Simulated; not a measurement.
C5H8, SMILES CC#CCC, a single point in a Gaussian basis

Run with the program's Python interface.

The script, `energy_c5h8.py`:
```python
"""Single point of C5H8 in a Gaussian basis."""

from pathlib import Path

import dft as az
import numpy as np
from rdkit import Chem
from rdkit.Chem import AllChem


def main() -> None:
    # a force-field geometry from the SMILES
    rd = Chem.AddHs(Chem.MolFromSmiles("CC#CCC"))
    AllChem.EmbedMolecule(rd, randomSeed=392)
    AllChem.UFFOptimizeMolecule(rd)
    c5h8 = az.Crystal.molecule()
    for atom, xyz in zip(rd.GetAtoms(), rd.GetConformer().GetPositions()):
        c5h8 = c5h8.atom(atom.GetSymbol(), xyz.round(5).tolist())

    base = (
        c5h8.calculation()
        .basis(gaussian="6-31G*")
        .functional(az.LibraryFunctional("B97"))
        .forces()
        .orbitals()
    )
    outcome = base.run(threads=1, backend="cpu", runs_dir="out")
    data = outcome.report

    print(f"E = {data['free_energy_ev']:.6f} eV = {data['free_energy_ev'] / 27.211386246:.7f} Ha")
    print("converged:", data["converged"], " doubts:", data["published_state_doubts"] or "none")

    symbols = [site.symbol for site in c5h8.cartesian_sites]
    forces = np.array(data["forces_ev_ang"])
    print("largest force", round(float(np.linalg.norm(forces, axis=1).max()), 4), "eV/A, rms", round(float(np.sqrt((forces ** 2).mean())), 4))

    charges = data["charge_distribution"]
    dipole = np.array(charges["dipole_moment_e_ang"]) * 4.803205
    print("dipole (D): {:.3f} {:.3f} {:.3f}, length {:.3f}".format(*dipole, np.linalg.norm(dipole)))
    print("atom  Mulliken   Lowdin")
    for symbol, m, l in zip(symbols, charges["mulliken_charges_e"], charges["lowdin_charges_e"]):
        print(f"{symbol:4s} {m:9.3f} {l:8.3f}")

    lines = Path(data["orbitals_path"]).read_text().splitlines()
    field_of = lambda key: [line.split("=")[1].strip() for line in lines if line.startswith(key)]
    orbitals = [(27.211386 * float(e), s, float(n)) for e, s, n in zip(field_of("Ene="), field_of("Spin="), field_of("Occup="))]
    homo = max(e for e, _, n in orbitals if n > 0.5)
    lumo = min(e for e, _, n in orbitals if n < 0.5)
    print(f"HOMO {homo:.3f} eV, LUMO {lumo:.3f} eV, gap {lumo - homo:.3f} eV")


if __name__ == "__main__":
    main()
```

```console
$ python energy_c5h8.py
E = -5312.128073 eV = -195.2171060 Ha
converged: True  doubts: none
largest force 0.8581 eV/A, rms 0.2927
dipole (D): 0.056 -0.029 0.038, length 0.074
atom  Mulliken   Lowdin
C       -0.595   -0.290
C       -0.001   -0.134
C        0.061   -0.112
C       -0.411   -0.210
C       -0.466   -0.319
H        0.189    0.141
H        0.189    0.141
H        0.189    0.141
H        0.179    0.139
H        0.179    0.139
H        0.154    0.115
H        0.167    0.124
H        0.167    0.124
HOMO -6.439 eV, LUMO 1.824 eV, gap 8.263 eV
```

Notes:
- Total energies depend on the basis set; only differences at equal settings carry meaning.
- The geometry is a force-field or estimated start, not a minimum of this method, and the basis set is short of its limit.
- The Löwdin charges here are taken after orthogonalising the functions within each atom; they differ from plain Löwdin charges, and their signs can be unphysical.
- Levels such as HOMO and LUMO are orbital energies: with these approximate functionals they aren't the ionisation energy and electron affinity, and their gap isn't the fundamental gap.
- Wall time of the script: 9.3 s on 1 thread of Intel(R) Xeon(R) Platinum 8375C CPU @ 2.90GHz (Ice Lake) (shared host), peak memory 0.32 GiB.

(Lines on the test bed's own set-up are left out of the output.)
